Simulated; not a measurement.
Basis-set extrapolation for `C=CSC=O` (PBE0-D4/def2-TZVP geometry, frozen core). Multiplicity 1, RHF reference.

```
                      def2-TZVPP   def2-QZVPP
                 HF  -588.380304  -588.400052
    MP2 correlation    -0.882489    -0.947397
CCSD(T) correlation    -0.958710      not run
```

Energies in hartree. Use E(X) = E(∞) + A·exp(−7.88·√X) for Hartree–Fock and E(X) = E(∞) + B·X^(−2.97) for correlation, with X = 3 and 4, and add CCSD(T) minus MP2 of the smaller set to the MP2 limit.

Question: What is the CCSD(T) energy at the basis-set limit?

Answer: HF limit: -588.400052 + (-0.019748) × 0.13774 = -588.40277. MP2 limit: -0.947397 + (-0.064908) × 0.74074 = -0.99548. Higher-order term: -0.958710 − (-0.882489) = -0.07622. Total: -589.47447 hartree, 355.6 kJ/mol below CCSD(T)/def2-TZVPP.

Wall times of runs on this molecule (9 atoms): PBE0-D4/def2-TZVPP single point, 4.4 s; PBE0-D4/def2-TZVP vibrational analysis, 3.2 min. They ran on 2 threads of Arm Neoverse V1. The hosts were shared with other jobs. The program was a development build.
